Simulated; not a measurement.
The input, for the program:

```yaml
crystal:
  periodic: [false, false, false]
  atoms:
    - {symbol: Si, position_ang: [0.000000, 0.000000, 0.000000]}
    - {symbol: F, position_ang: [0.000000, 0.000000, 2.714000]}
basis:
  gaussian: {orbitals: aug-cc-pVDZ}
total_charge: -1
magnetization: {spin_polarized: false}
correlation: {method: ccsdt_q, electrons: outside_noble_gas}
```

```sh
$ dft run in.yaml --threads 1 --pin off --events-out ev --progress --plain --max-ram 2393MiB
```

Output:

```
847 factors; integrals over basis functions are off by at most 1.5e-7 eV
mean field evaluation 1: about -10564.0927 eV, gradient 1.6e1 eV
mean field evaluation 2: about -10564.0918 eV, gradient 1.6e1 eV
mean field evaluation 4: about -10565.2772 eV, gradient 2.0e0 eV
mean field evaluation 8: about -10565.3160 eV, gradient 8.0e-4 eV
mean field evaluation 16: about -10565.3156 eV, gradient 1.5e-1 eV
mean field evaluation 32: about -10565.3160 eV, gradient 7.0e-5 eV
mean field evaluation 64: about -10564.4607 eV, gradient 1.1e1 eV
mean field evaluation 96: about -10565.3160 eV, gradient 7.5e-3 eV
mean field evaluation 128: about -10565.2769 eV, gradient 2.0e0 eV
mean field evaluation 160: about -10563.3098 eV, gradient 1.2e1 eV
...
cycle  35  -9.21869251 eV  change   -1.1e-5 eV  update   5.1e-6
cycle  36  -9.21869868 eV  change   -6.2e-6 eV  update   3.6e-6
cycle  37  -9.21870302 eV  change   -4.3e-6 eV  update   3.1e-6
cycle  38  -9.21870616 eV  change   -3.1e-6 eV  update   2.0e-6
cycle  39  -9.21870814 eV  change   -2.0e-6 eV  update   1.6e-6
cycle  40  -9.21870901 eV  change   -8.7e-7 eV  update   1.3e-6
cycle  41  -9.21870972 eV  change   -7.1e-7 eV  update   9.7e-7
cycle  42  -9.21871085 eV  change   -1.1e-6 eV  update   6.6e-7
cycle  43  -9.21871182 eV  change   -9.7e-7 eV  update   4.4e-7
cycle  44  -9.21871173 eV  change    8.7e-8 eV  update   2.9e-7
perturbative correction -0.06192816 eV, -0.0022758179 hartree
WARN: these amplitudes may be one of several solutions (largest doubles amplitude 0.65, level shift 0.00 eV)
Total energy: -10574.59659150 eV, -388.6092570187 hartree
```

Ran on 1 thread of Arm Neoverse V2, shared host: 21 s wall, 0.31 GiB peak host memory.
